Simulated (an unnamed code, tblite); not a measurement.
Cost and result up the ladder for the cluster C6 (the lowest singlet isomer of a short search) (6 atoms). Charge 0, multiplicity 1. Geometry: PBE0-D4/def2-SVP.

Cartesian coordinates in Å:
```
C 0.155 0.357 -1.423
C 0.459 0.952 -0.278
C -0.115 -0.264 1.054
C -0.619 -1.286 0.375
C 0.464 0.929 1.048
C -0.344 -0.688 -0.776
```

The unnamed code on 2 threads of Arm Neoverse V1 on a shared host; xTB runs through tblite. Times are rough, summed over both states, and most runs start from the orbitals of an earlier one. PBE0-D4/def2-TZVP serves as the yardstick here, not as an exact answer. The other state is a triplet.

The xTB rows come from tblite. The structure comes from a short search, and lower isomers may exist.

Run but left out: PBE-D4/def2-TZVP (triplet: an occupied level 0.17 eV above an empty one).

xTB has no spin-polarisation term.

```tsv
level	functions	wall time
GFN1-xTB	24	-
GFN2-xTB	24	-
PBE0-D4/def2-TZVP	186	18 s
r2SCAN-D4/def2-TZVP	186	28 s
```

(1) Estimate what each level gives for the vertical triplet (eV).

## Answers

(1) 
```tsv
level	vertical triplet (eV)	difference from PBE0-D4/def2-TZVP (eV)
GFN1-xTB	0.94	-0.82
GFN2-xTB	0.56	-1.20
PBE0-D4/def2-TZVP	1.76	0.00
r2SCAN-D4/def2-TZVP	1.57	-0.19
```
